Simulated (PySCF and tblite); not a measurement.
C4H10O, numbered as in [CH3:1][CH2:2][CH2:3][CH2:4][OH:5].

The ensemble was built from 150 distance-geometry starts (ETKDG and KDG, MMFF94s, GFN2-xTB) and rests on PBE0-D3(BJ)/def2-SVP geometries. Weights use PBE0-D3(BJ)/def2-TZVP (IEF-PCM, chloroform) energies plus GFN2-xTB zero-point and thermal terms (modes under about 100 cm⁻¹ blended into free rotors). Symmetry numbers and mirror images are counted. Conformers within 3 kcal/mol (GFN2-xTB free energy) were kept, 8 at most. GIAO shieldings: wB97X-D/pcSseg-1 (IEF-PCM, chloroform). Shifts are against TMS (¹H), TMS (¹³C) at the same level. Programs: PySCF with density fitting and tblite.

Torsions listed: C1–C2–C3–C4, C2–C3–C4–O5, C3–C4–O5–H5. Of a mirror pair one member is shown.

```
conformer              shape  weight %  dipole D
        1  180°, -178°, -60°      26.6      1.97
        2   -179°, -62°, 66°      22.8      1.96
        3    -176°, 58°, 61°      19.5      1.84
        4      64°, 55°, 59°       8.7      1.92
        5    -65°, 180°, 59°       7.8      2.05
```

Not shown: 3 more, 14.6 % in all.

Task: How do the computed shifts compare with measured ones?

Result: 
```tsv
nucleus	signal	leading conformer	average	measured	medium
¹H	H1	1.02	0.98	0.94	not stated per compound (mostly CDCl3 or CCl4)
¹H	H2	1.00	1.20	1.39	not stated per compound (mostly CDCl3 or CCl4)
¹H	H3	1.28	1.27	1.56	not stated per compound (mostly CDCl3 or CCl4)
¹H	H4	3.50	3.57	3.64	not stated per compound (mostly CDCl3 or CCl4)
```

Measured values: Pretsch, Buehlmann, Badertscher, Structure Determination of Organic Compounds, 4th ed. (2009). Mean difference for ¹H: -0.13 ppm, scatter 0.12 ppm. The computed shifts are unscaled and lack vibrational corrections.

Time and hardware: the run behind this (15 atoms in its input) took 4.1 min on one thread of Arm Neoverse V2. The host was shared with other jobs, which can slow a run.
